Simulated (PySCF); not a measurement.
# NF3 (nitrogen trifluoride) at PBE/STO-6G

What is the vertical ionisation energy of NF3 (nitrogen trifluoride) at PBE/STO-6G? The job is set up through a Python script.

Program for the calculation: PySCF 2.14.0.

6 further runs of the same task are left out: 6 set aside as unsound or not needed.

### Step 1. The structure to begin with

NF3: 4 atoms, total charge 0, spin state singlet. SMILES: `FN(F)F`. Geometry: relaxed at GFN2-xTB.

Bond lengths: F1–N2 1.359 Å, N2–F3 1.359 Å, N2–F4 1.359 Å. Angles: F1–N2–F3 103.3°, F1–N2–F4 103.2°, F3–N2–F4 103.2°.

### Step 2. A single-point energy at PBE/STO-6G

calc.py

```python
from pyscf import gto, dft

mol = gto.M(
    atom=[
    ('F', (0.623050, -0.000560, 1.070480)),
    ('N', (0.341300, -0.071640, -0.257040)),
    ('F', (-0.635810, -1.014280, -0.318110)),
    ('F', (-0.328540, 1.086490, -0.495330)),
],
    basis='sto-6g',
    spin=0,
    verbose=3,
    max_memory=1860,
)

ks = dft.RKS(mol)
ks.xc = 'pbe'
ks.grids.level = 5
ks.conv_tol = 1e-10
ks.kernel()
if not ks.converged:
    ks = ks.newton().run(ks.mo_coeff, ks.mo_occ)

energy = ks.e_tot
print('E(%s) = %.9f' % ('PBE', energy))
```

Started as:

```
$ OMP_NUM_THREADS=1 python calc.py
```

What it wrote:

```text
converged SCF energy = -352.076897704309
E(PBE) = -352.076897704
```

It took 3.9 s on 1 thread of Intel Xeon Platinum 8375C at 2.90GHz (Ice Lake), shared host; peak memory 0.2 GiB.

### Step 3. The doublet cation, same level

start.xyz

```xyz
4

F      0.623050    -0.000560     1.070480
N      0.341300    -0.071640    -0.257040
F     -0.635810    -1.014280    -0.318110
F     -0.328540     1.086490    -0.495330
```

calc.py

```python
from pyscf import gto, dft

mol = gto.Mole()
mol.atom = 'start.xyz'
mol.charge = 1
mol.spin = 1
mol.max_memory = 1860
mol.basis = 'sto-6g'
mol.verbose = 3
mol.build()

mf = dft.UKS(mol)
mf.xc = 'pbe'
mf.grids.level = 5
mf.conv_tol = 1e-10
mf.kernel()
if not mf.converged:
    mf = mf.newton().run(mf.mo_coeff, mf.mo_occ)

e_tot = mf.e_tot
print('E = %.10f Eh' % e_tot)
```

Started as:

```
$ OMP_NUM_THREADS=1 python calc.py
```

What it wrote:

```text
converged SCF energy = -351.759820820092  <S^2> = 0.7524865  2S+1 = 2.002485
E = -351.7598208201 Eh
```

Wall time 6.9 s (1 thread of Intel Xeon Platinum 8375C at 2.90GHz (Ice Lake), shared host); peak memory 0.21 GiB.

### Step 4. Summary of results

Level: PBE/STO-6G.

| quantity | value |
| --- | --- |
| singlet NF3: total energy | -352.07690 Eh |
| singlet NF3: dipole moment | 0.62 D |
| singlet NF3: HOMO energy | -2.84 eV |
| singlet NF3: LUMO energy | 4.42 eV |
| singlet NF3: HOMO–LUMO gap | 7.27 eV |
| doublet cation: total energy | -351.75982 Eh |
| doublet cation: HOMO energy (highest over α and β) | -15.51 eV |
| doublet cation: LUMO energy (lowest over α and β) | -14.37 eV |
| doublet cation: ⟨S²⟩ | 0.752 |
| vertical ionisation energy (to the doublet cation) | 8.628 eV |

What this shows: Removing an electron at fixed nuclei costs 8.63 eV (199 kcal/mol). The negative HOMO energy of the first species, 2.84 eV, lies 5.78 eV below that difference. In a minimal basis such a difference can be off by several eV, whatever the method. Mulliken charges (doublet cation) run from +0.22 on F4 to +0.33 on N2; they depend strongly on the basis.
